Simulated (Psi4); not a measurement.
**Si3H8 (trisilane) at 4 levels**

Aim: a comparison of 4 runs (HF/3-21G, B3LYP/6-31G*, TPSSh/6-31G*) of Si3H8 (trisilane). 

Program for the calculation: Psi4 1.11.

2 further runs of the same task are left out: 2 set aside as unsound or not needed.

**1. Starting point**

Si3H8: 11 atoms, total charge 0, spin state singlet. As SMILES, `[SiH3][SiH2][SiH3]`. The Si1–Si2 distance was set to 2.689 Å, away from the relaxed value.

Bond lengths: Si2–Si3 2.338 Å, Si1–H4 1.488 Å, Si1–H5 1.488 Å, Si1–H6 1.488 Å, Si2–H7 1.490 Å, Si2–H8 1.490 Å, Si3–H9 1.488 Å, Si3–H10 1.488 Å, Si3–H11 1.488 Å. Some angles: Si2–Si3–H9 109.8°, Si2–Si3–H10 109.8°, Si2–Si3–H11 111.2°, Si3–Si2–H7 109.6°, Si3–Si2–H8 109.6°, H9–Si3–H10 108.5°, H9–Si3–H11 108.7°, H10–Si3–H11 108.7°, H7–Si2–H8 108.1°, H4–Si1–H5 108.7°. A long bond or contact: Si1–Si2 2.689 Å.

**2. A single-point energy at HF/3-21G (run 1)**

The input, h8si3.xyz:

```xyz
11
H8Si3
Si    -1.417083     1.692868    -0.559616
Si    -0.462570    -0.807300    -0.296320
Si     1.631930    -0.774400     0.742750
H     -2.750363     1.693858    -1.219466
H     -0.478543     2.506578    -1.378416
H     -1.547053     2.326228     0.780294
H     -0.343400    -1.440160    -1.640160
H     -1.410380    -1.620800     0.516390
H      1.515950    -0.154940     2.090430
H      2.583820     0.031780    -0.068050
H      2.179610    -2.149160     0.894770
```

The input, calc.py:

```python
import psi4

psi4.set_memory(2200000000)
psi4.set_num_threads(1)
psi4.core.set_output_file('h8si3.out', False)

with open('h8si3.xyz') as f:
    atoms = ''.join(f.readlines()[2:])
mol = psi4.geometry('0 1\n' + atoms + 'symmetry c1')

psi4.set_options(dict(basis='3-21G', reference='rhf', puream=True, e_convergence=1e-09, d_convergence=1e-08, scf_type='pk'))

e, wfn = psi4.energy("scf", return_wfn=True)
psi4.oeprop(wfn, "MAYER_INDICES", "MULLIKEN_CHARGES", "WIBERG_LOWDIN_INDICES")
print(f'scf energy: {e:.10f} Eh')
for k, v in sorted(psi4.core.scalar_variables().items()):
    print(f'{k:45s} {v:18.10f}')
```

On the command line:

```
$ python calc.py
```

h8si3.out:

```text
[...]
  Running in c1 symmetry.
[...]
  Nuclear repulsion =  183.637830517280833
[...]
  Multiplicity = 1
[...]
  Nalpha       = 25
  Nbeta        = 25
[...]
    Number of basis functions: 55
[...]
   @RHF iter   1:  -866.76380235251474   -1.05521e+00   2.37575e-03 DIIS/ADIIS
[...]
   @RHF iter   9:  -866.78751429676754   -6.93490e-12   3.85316e-09 DIIS
[...]
    Orbital Energies [Eh]
    ---------------------
    Doubly Occupied:
       1A    -68.306274     2A    -68.300436     3A    -68.289937
       4A     -6.117438     5A     -6.113334     6A     -6.106729
       7A     -4.213028     8A     -4.213014     9A     -4.212322
      10A     -4.208748    11A     -4.208335    12A     -4.207647
      13A     -4.202174    14A     -4.201812    15A     -4.201807
      16A     -0.774435    17A     -0.727758    18A     -0.670096
      19A     -0.507352    20A     -0.493559    21A     -0.485832
      22A     -0.485335    23A     -0.467865    24A     -0.417151
      25A     -0.363331
[...]
  @RHF Final Energy:  -866.78751429676754
   => Energetics <=
    Nuclear Repulsion Energy =            183.6378305172808325
    One-Electron Energy =               -1567.8591903592134713
    Two-Electron Energy =                 517.4338455451650134
    Total Energy =                       -866.7875142967675401
[...]
 Multipole Moments:
 ------------------------------------------------------------------------------------
     Multipole            Electronic (a.u.)      Nuclear  (a.u.)        Total (a.u.)
 ------------------------------------------------------------------------------------
 L = 1.  Multiply by 2.5417464519 to convert [e a0] to [Debye]
 Dipole X            :         -0.3552004            0.3505833           -0.0046171
 Dipole Y            :         -0.7667952            0.7665126           -0.0002826
 Dipole Z            :         -0.2395311            0.2372524           -0.0022787
 Magnitude           :                                                    0.0051565
[...]
  Mulliken Charges: (a.u.)
   Center  Symbol    Alpha    Beta     Spin     Total
       1    SI     6.73562  6.73562  0.00000  0.52877
       2    SI     6.90778  6.90778  0.00000  0.18445
       3    SI     6.74070  6.74070  0.00000  0.51860
       4     H     0.57994  0.57994  0.00000 -0.15988
       5     H     0.58092  0.58092  0.00000 -0.16184
       6     H     0.58093  0.58093  0.00000 -0.16185
       7     H     0.56966  0.56966  0.00000 -0.13932
       8     H     0.56966  0.56966  0.00000 -0.13933
       9     H     0.57871  0.57871  0.00000 -0.15742
      10     H     0.57872  0.57872  0.00000 -0.15744
      11     H     0.57737  0.57737  0.00000 -0.15473
[...]
```

Standard output:

```text
scf energy: -866.7875142968 Eh
CURRENT ENERGY                                   -866.7875142968
CURRENT REFERENCE ENERGY                         -866.7875142968
DD SOLVATION ENERGY                                 0.0000000000
HF KINETIC ENERGY                                 866.1250200381
HF POTENTIAL ENERGY                             -1732.9125343348
HF TOTAL ENERGY                                  -866.7875142968
HF VIRIAL RATIO                                     2.0007648945
NUCLEAR REPULSION ENERGY                          183.6378305173
ONE-ELECTRON ENERGY                             -1567.8591903592
PCM POLARIZATION ENERGY                             0.0000000000
PE ENERGY                                           0.0000000000
SCF ITERATION ENERGY                             -866.7875142968
SCF ITERATIONS                                      9.0000000000
SCF TOTAL ENERGY                                 -866.7875142968
TWO-ELECTRON ENERGY                               517.4338455452
```

Wall time 4.5 s (1 thread of Intel Xeon Platinum 8175M at 2.50GHz (Skylake/Cascade Lake), shared host); peak memory 0.2 GiB.

**3. Energy and forces at B3LYP/6-31G(d) (spherical functions) (run 2)**

The input, h8si3.json:

```json
{
  "schema_name": "qcschema_input",
  "schema_version": 1,
  "molecule": {
    "schema_name": "qcschema_molecule",
    "schema_version": 2,
    "symbols": ["Si", "Si", "Si", "H", "H", "H", "H", "H", "H", "H", "H"],
    "geometry": [-2.67789877, 3.19905689, -1.05752097, -0.87413061, -1.5255759, -0.55996365, 3.08390075, -1.46340391, 1.40359408, -5.19743281, 3.20092771, -2.30445676, -0.90431521, 4.73674593, -2.60482873, -2.92350647, 4.39593382, 1.47454196, -0.64893195, -2.72150798, -3.0994532, -2.66523193, -3.0628681, 0.97583567, 2.86473032, -0.29279417, 3.95034018, 4.88271216, 0.0600555, -0.12859586, 4.11886596, -4.0613238, 1.69087024],
    "molecular_charge": 0,
    "molecular_multiplicity": 1,
    "fix_symmetry": "c1",
    "fix_com": true,
    "fix_orientation": true
  },
  "driver": "gradient",
  "model": {
    "method": "b3lyp",
    "basis": "6-31G*"
  },
  "keywords": {
    "reference": "rks",
    "puream": true,
    "e_convergence": 1e-09,
    "d_convergence": 1e-08,
    "scf_type": "pk",
    "dft_radial_points": 99,
    "dft_spherical_points": 590,
    "scf_properties": ["WIBERG_LOWDIN_INDICES", "QUADRUPOLE", "DIPOLE"]
  }
}
```

On the command line:

```
$ psi4 --qcschema h8si3.json -n 1 --memory 2200MB
```

stdout:

```text
[...]
  Running in c1 symmetry.
[...]
  Nuclear repulsion =  183.637830601829478
[...]
  Multiplicity = 1
[...]
  Nalpha       = 25
  Nbeta        = 25
[...]
    Number of basis functions: 70
[...]
   @RKS iter   1:  -873.19784202514131   -6.96513e-01   3.73704e-03 ADIIS/DIIS
[...]
   @RKS iter  10:  -873.26307373625764   -4.77485e-12   1.52649e-09 DIIS
[...]
    Orbital Energies [Eh]
    ---------------------
    Doubly Occupied:
       1A    -66.121027     2A    -66.117269     3A    -66.109192
       4A     -5.284364     5A     -5.280815     6A     -5.275896
       7A     -3.642381     8A     -3.641695     9A     -3.641691
      10A     -3.638841    11A     -3.638183    12A     -3.638030
      13A     -3.633300    14A     -3.633297    15A     -3.633267
      16A     -0.568870    17A     -0.535081    18A     -0.492621
      19A     -0.369476    20A     -0.359520    21A     -0.353401
      22A     -0.353110    23A     -0.341443    24A     -0.305363
      25A     -0.269704
[...]
  @RKS Final Energy:  -873.26307373625764
   => Energetics <=
    Nuclear Repulsion Energy =            183.6378306018294779
    One-Electron Energy =               -1574.2949196777565248
    Two-Electron Energy =                 570.3615483261613690
    DFT Exchange-Correlation Energy =     -52.9675329864918822
    Empirical Dispersion Energy =           0.0000000000000000
    VV10 Nonlocal Energy =                  0.0000000000000000
    Total Energy =                       -873.2630737362576383
[...]
 Multipole Moments:
 ------------------------------------------------------------------------------------
     Multipole            Electronic (a.u.)      Nuclear  (a.u.)        Total (a.u.)
 ------------------------------------------------------------------------------------
 L = 1.  Multiply by 2.5417464519 to convert [e a0] to [Debye]
 Dipole X            :          7.0126888           -7.0269108           -0.0142220
 Dipole Y            :         -5.2135355            5.1962480           -0.0172875
 Dipole Z            :          3.0317487           -3.0402141           -0.0084654
 Magnitude           :                                                    0.0239329
 L = 2.  Multiply by 1.3450342976 to convert [e a0^2] to [Debye ang]
 Quadrupole XX       :       -371.7542508          337.1548322          -34.5994186
 Quadrupole XY       :        205.5857567         -205.5625874            0.0231694
[...]
  -Total Gradient:
     Atom            X                  Y                   Z
    ------   -----------------  -----------------  -----------------
       1       -0.011910041897     0.032335885654    -0.003190304845
       2        0.012766868333    -0.032935953427     0.003564595863
       3       -0.000484693414    -0.001329487119    -0.000352713024
       4       -0.000059011251     0.001037634910     0.000057300688
       5       -0.000532057572     0.000743488735     0.000098203538
       6       -0.000296032652     0.000783373773    -0.000382834709
       7        0.001178477433    -0.000625094284     0.000672685782
       8        0.001291474360    -0.000607058377     0.000448515959
       9       -0.000605037981    -0.000008742822    -0.000574512947
      10       -0.000825320866    -0.000043144286    -0.000135451991
      11       -0.000523524079     0.000648702908    -0.000205027324
[...]
```

Wall time 44 s (1 thread of Intel Xeon Platinum 8175M at 2.50GHz (Skylake/Cascade Lake), shared host); peak memory 1.3 GiB.

Run 3 isn't shown in full; the table further down has it.

**4. Energy and gradient at B3LYP/6-31G(d) (Cartesian functions) (run 4)**

The input, input.dat:

```
memory 2200 mb

molecule mol {
  0 1
  Si    -1.417083     1.692868    -0.559616
  Si    -0.462570    -0.807300    -0.296320
  Si     1.631930    -0.774400     0.742750
  H     -2.750363     1.693858    -1.219466
  H     -0.478543     2.506578    -1.378416
  H     -1.547053     2.326228     0.780294
  H     -0.343400    -1.440160    -1.640160
  H     -1.410380    -1.620800     0.516390
  H      1.515950    -0.154940     2.090430
  H      2.583820     0.031780    -0.068050
  H      2.179610    -2.149160     0.894770
  symmetry c1
  no_reorient
  no_com
}

set {
  basis 6-31G*
  reference rks
  puream false
  e_convergence 1e-09
  d_convergence 1e-08
  scf_type pk
  dft_radial_points 99
  dft_spherical_points 590
}

E, wfn = gradient("b3lyp", return_wfn=True)
oeprop(wfn, "DIPOLE", "WIBERG_LOWDIN_INDICES", "MAYER_INDICES", title="B3LYP")
```

On the command line:

```
$ psi4 -n 1 input.dat output.dat
```

output.dat:

```text
[...]
  Running in c1 symmetry.
[...]
  Nuclear repulsion =  183.637830517280833
[...]
  Multiplicity = 1
[...]
  Nalpha       = 25
  Nbeta        = 25
[...]
    Number of basis functions: 73
[...]
   @RKS iter   1:  -873.20190376197240   -6.96279e-01   3.74038e-03 DIIS/ADIIS
[...]
   @RKS iter  10:  -873.26837856098814   -4.32010e-12   1.45653e-09 DIIS
[...]
    Orbital Energies [Eh]
    ---------------------
    Doubly Occupied:
       1A    -66.136566     2A    -66.133078     3A    -66.125215
       4A     -5.288151     5A     -5.284671     6A     -5.279931
       7A     -3.646771     8A     -3.646087     9A     -3.646083
      10A     -3.643310    11A     -3.642654    12A     -3.642500
      13A     -3.637957    14A     -3.637953    15A     -3.637921
      16A     -0.568856    17A     -0.535080    18A     -0.492625
      19A     -0.369459    20A     -0.359504    21A     -0.353387
      22A     -0.353096    23A     -0.341425    24A     -0.305344
      25A     -0.269676
[...]
  @RKS Final Energy:  -873.26837856098814
   => Energetics <=
    Nuclear Repulsion Energy =            183.6378305172808325
    One-Electron Energy =               -1574.1294622495533986
    Two-Electron Energy =                 570.1583861520699656
    DFT Exchange-Correlation Energy =     -52.9351329807856459
    Empirical Dispersion Energy =           0.0000000000000000
    VV10 Nonlocal Energy =                  0.0000000000000000
    Total Energy =                       -873.2683785609881397
[...]
  -Total Gradient:
     Atom            X                  Y                   Z
    ------   -----------------  -----------------  -----------------
       1       -0.011932549340     0.032400949691    -0.003196010424
       2        0.012760938368    -0.032996967068     0.003556549467
       3       -0.000455790178    -0.001326477958    -0.000338102414
       4       -0.000084092420     0.001033672810     0.000044554683
       5       -0.000516118422     0.000750971316     0.000086758216
       6       -0.000295877680     0.000788197988    -0.000362384255
       7        0.001180188774    -0.000628970074     0.000660600807
       8        0.001283215005    -0.000612629381     0.000456579559
       9       -0.000610499042     0.000002011065    -0.000554526709
      10       -0.000813572891    -0.000029369919    -0.000150239771
      11       -0.000514741224     0.000618215234    -0.000203322227
[...]
 Multipole Moments:
 ------------------------------------------------------------------------------------
     Multipole            Electronic (a.u.)      Nuclear  (a.u.)        Total (a.u.)
 ------------------------------------------------------------------------------------
 L = 1.  Multiply by 2.5417464519 to convert [e a0] to [Debye]
 Dipole X            :          7.0127295           -7.0269107           -0.0141812
 Dipole Y            :         -5.2135961            5.1962480           -0.0173482
 Dipole Z            :          3.0317638           -3.0402141           -0.0084503
 Magnitude           :                                                    0.0239473
[...]
```

Run time: 47 s. Hardware: 1 thread of Intel Xeon Platinum 8175M at 2.50GHz (Skylake/Cascade Lake), shared host; peak memory 1.3 GiB.

**5. The series**

```tsv
run	level	task	integration grid	energy (Eh)	dipole moment (D)	HOMO energy (eV)	LUMO energy (eV)	wall time
1	HF/3-21G	energy	–	-866.787514	0.01	-9.89	2.37	4.5 s
2	B3LYP/6-31G* (spherical functions)	gradient	99 radial × 590 angular	-873.263074	0.06	-7.34	-0.76	44 s
3	TPSSh/6-31G* (spherical functions)	gradient	99 radial × 590 angular	-873.268173	0.04	-7.13	-0.91	98 s
4	B3LYP/6-31G* (Cartesian functions)	gradient	99 radial × 590 angular	-873.268379	0.06	-7.34	-0.76	47 s
```

**6. Summary of results**

| quantity | value |
| --- | --- |
| run 4: total energy | -873.26838 Eh |
| run 4: dipole moment | 0.06 D |
| run 4: HOMO energy | -7.34 eV |
| run 4: LUMO energy | -0.76 eV |
| run 4: HOMO–LUMO gap | 6.57 eV |
| run 4: largest force on an atom | 1.828 eV/Å |

**Reading.** The dipole moment (its size) runs from 0.01 D (HF/3-21G) to 0.06 D (B3LYP/6-31G*). The two ends differ in method and basis. The HOMO–LUMO gap runs from 6.21 eV (TPSSh/6-31G*) to 12.26 eV (HF/3-21G). Totals of different functionals can't be ranked against each other. All runs together took 3.2 min, the longest 98 s.
